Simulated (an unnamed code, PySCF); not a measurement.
**Data sheet of C4H10 (SMILES CC(C)C)**

**Molecular properties.** Dipole moment: 0.14 D (PBE/def2-TZVP, PySCF) [1]. Dipole moment: 0.14 D (ωB97X/def2-TZVP, PySCF) [1]. Dipole moment: 0.14 D (ωB97X/def2-TZVP, PySCF) [2]. Highest occupied level: -7.57 eV (PBE/def2-TZVP, PySCF) [1]. Highest occupied level: -11.43 eV (ωB97X/def2-TZVP, PySCF) [1]. Highest occupied level: -11.43 eV (ωB97X/def2-TZVP, PySCF) [2]. Mean static polarisability: 53.5 bohr³ (PBE/def2-TZVP, PySCF) [1]. Mean static polarisability: 51.4 bohr³ (ωB97X/def2-TZVP, PySCF) [1]. Mean static polarisability: 51.4 bohr³ (ωB97X/def2-TZVP, PySCF) [2]. Orbital gap: 7.91 eV (PBE/def2-TZVP, PySCF) [1]. Orbital gap: 14.48 eV (ωB97X/def2-TZVP, PySCF) [1]. Orbital gap: 14.48 eV (ωB97X/def2-TZVP, PySCF) [2]. Atomisation energy De: 5451.3 kJ/mol (RI-MP2/CBS(cc-pVTZ,cc-pVQZ)+[CCSD(T)-MP2]/cc-pVTZ, the unnamed code) [3]. Dipole moment: 0.13 D (measured (NIST CCCBDB, as tabulated in the package chemicals)) [4].

[1] gas phase, geometry B3LYP-D3(BJ)/def2-SVP. [2] gas phase, geometry r2SCAN-D4/def2-SVP. [3] geometry B3LYP-D3(BJ)/def2-TZVP (unnamed code). Frozen core, no spin-orbit coupling. [4] gas phase.

Each value carries the errors of the level beside it; levels differ from row to row.
